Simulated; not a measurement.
C3H3ClO can be A, `ClC1=CCO1`, or B, `C#CC(O)Cl`.

Gas-phase electronic energies from the program, PBE0-D4/def2-TZVP geometries. CCSD(T)/CBS adds triple-zeta CCSD(T) − MP2 to the extrapolated MP2 energy (def2 sets, frozen cores). DFT in def2-TZVPP. B3LYP here is the variant with VWN-RPA as its local correlation; programs differ in this. Each species was taken in one conformer, which may not be the lowest.

Q: Which isomer does CCSD(T)/CBS put lower? Give the gap. (Estimate.)

A: Computed: A, by 0.1 kcal/mol. So small a gap doesn't settle the order.

Q: Give E(B) − E(A) in kcal/mol with HF/def2-TZVPP, CCSD/def2-TZVPP, PBE-D4, B3LYP-D4, ωB97M-V, r2SCAN-D4, B3LYP. (Estimate.)

A: the program gave: HF/def2-TZVPP -4.1, CCSD/def2-TZVPP 0.1, PBE-D4 6.7, B3LYP-D4 0.7, ωB97M-V 2.4, r2SCAN-D4 4.8, B3LYP 0.6. The order is the other way round with HF/def2-TZVPP.

Q: Does the order hold for the free energy at 298.15 K (harmonic terms from PBE0-D4)? (Estimate.)

A: the program gave: No: G(B) − G(A) = -1.6 kcal/mol, for one conformer each.

Largest T1 diagnostic: 0.013.

Leaving LDA and LC-ωPBE aside and taking each functional with its dispersion term where it has one, the values, not all of them listed here, spread over 6.9 kcal/mol, from BLYP-D4 to HSE06-D4. LDA lies +4.4 kcal/mol from PBE without D4. At CCSD(T), def2-SVP lies +2.4 kcal/mol from the extrapolated value and def2-TZVPP +0.7 kcal/mol.

Wall-clock times of runs on species here (8 atoms): BLYP-D4/def2-TZVPP single point (2 runs), 2.8 to 13 s each; CCSD(T)/def2-SVP single point (2 runs), 4.2 to 23 s each; B97M-V/def2-TZVPP single point (2 runs), 12 to 31 s each; PBE0-D4/def2-TZVP vibrational analysis (2 runs), 2.2 to 7.9 min each. They ran on 2 threads of Arm Neoverse V2 or Intel Xeon at 2.5 GHz. The hosts were shared, so the times are rough. The program was a development build.
